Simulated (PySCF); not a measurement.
# XPS shifts beside NMR shieldings

Species: C4H9P.
Z-matrix (Å and degrees, GFN2-xTB geometry), rows numbered from 1:
```
C 
C   1  1.5187
C   2  1.5377  1  115.81
P   3  1.8763  2   91.68  1  -142.48
C   2  1.5376  1  115.79  3  -110.88
H   1  1.0882  2  110.35  3   -64.56
H   1  1.0883  2  110.36  3   175.43
H   1  1.0884  2  110.48  3    55.42
H   2  1.0942  1  109.31  3   124.55
H   3  1.0887  2  117.18  1    95.86
H   3  1.0918  2  111.56  1   -30.55
H   4  1.4062  3   93.89  2   -75.99
H   5  1.0887  2  117.17  1   -95.87
H   5  1.0918  2  111.55  1    30.55
```

Binding energies: delta-SCF UKS SCAN, pcX-2 on the ionised atom, pcseg-1 elsewhere, spin-free X2C in PySCF. Shieldings: GIAO PBE0/pcSseg-1, non-relativistic, same geometry.

```tsv
atom	isotropic shielding (ppm)
C1	158.7
C2	144.5
C3	161.1
```

What are the C 1s binding energies of these atoms?

```json
{"atom": "C3", "environment": "sp3 carbon bound to phosphorus", "C 1s (eV)": "290.16", "isotropic shielding (ppm)": "161.1"}
{"atom": "C1", "environment": "methyl carbon", "C 1s (eV)": "290.43", "isotropic shielding (ppm)": "158.7"}
{"atom": "C2", "environment": "four-membered-ring carbon", "C 1s (eV)": "290.66", "isotropic shielding (ppm)": "144.5"}
```

Among the listed atoms, is the one with the highest binding energy also the least shielded?

Yes: C2 has both (290.66 eV, 144.5 ppm).

By binding energy: C3 < C1 < C2. By shielding: C2 < C1 < C3.

Of atoms equivalent by bonding only the ionised one is listed; its partners' own values can differ in this conformer. Isolated species at its GFN2-xTB geometry (one conformer only).

Timing: of two timed runs behind this (inputs of 14 atoms), the shorter took 35 s of wall time and the longer 50 s, on one thread of Arm Neoverse V2 (where recorded). Among them: PBE0/pcSseg-1 NMR shielding, 50 s. Some hosts were shared with other jobs, which can slow a run.
